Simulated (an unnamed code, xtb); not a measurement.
## C3N−: which of two isomers lies lower

Structure a: `[C-]#CC#N`, a singlet. Structure b: `[C-]#C[N+]#[C-]`, a singlet. Both are isolated ions in the gas phase, relaxed with r2SCAN-D4/def2-SVPD.

Problem. Estimate E(b) − E(a) at the level CCSD(T)/def2-TZVPPD.

Solution. Calculated at CCSD(T)/def2-TZVPPD: E(b) − E(a) = +1.431 eV, so structure a lies lower.

Level by level:

| level | geometry | E(b) − E(a) (eV) | departure from the last row (eV) | job, with rough time for the two |
| --- | --- | --- | --- | --- |
| GFN2-xTB | GFN2-xTB | +1.212 | −0.219 | optimisation |
| HF/STO-3G | GFN2-xTB | +1.522 | +0.091 | single point, 0.73 s |
| r2SCAN-D4/def2-SVPD//GFN2-xTB | GFN2-xTB | +1.387 | −0.044 | single point, 5.3 s |
| r2SCAN-D4/def2-SVPD | r2SCAN-D4/def2-SVPD | +1.388 | −0.043 | optimisation, 26 s |
| HF/def2-TZVPPD | r2SCAN-D4/def2-SVPD | +1.433 | +0.002 | part of the CCSD(T) run |
| MP2/def2-TZVPPD | r2SCAN-D4/def2-SVPD | +1.526 | +0.095 | part of the CCSD(T) run |
| CCSD(T)/def2-TZVPPD | r2SCAN-D4/def2-SVPD | +1.431 |  | single point, 47 s |

As drawn, b has 1 C–N in place of 1 C–C.

None of the levels shown reverses the order. The largest departure from CCSD(T)/def2-TZVPPD is that of GFN2-xTB, 0.219 eV.

With harmonic frequencies from r2SCAN-D4/def2-SVPD (ideal gas, rigid rotor, one conformer each, 298.15 K, 1 atm): the zero-point term adds −0.021 eV; ΔH is +1.416 and ΔG +1.407 eV.

The correlated steps freeze 4 core orbitals. Codes used: unnamed code, xtb 6.7.1; the last row on 1 thread of Intel(R) Xeon(R) Processor @ 2.50GHz (Skylake/Cascade Lake) on a shared host.

Wall times with 4 atoms in the input: unnamed code (10 runs), 0.32 to 67 s each. They ran on one thread of Intel Xeon at 2.5 GHz (Skylake/Cascade Lake). The machines were shared, and the unnamed code was a development build.
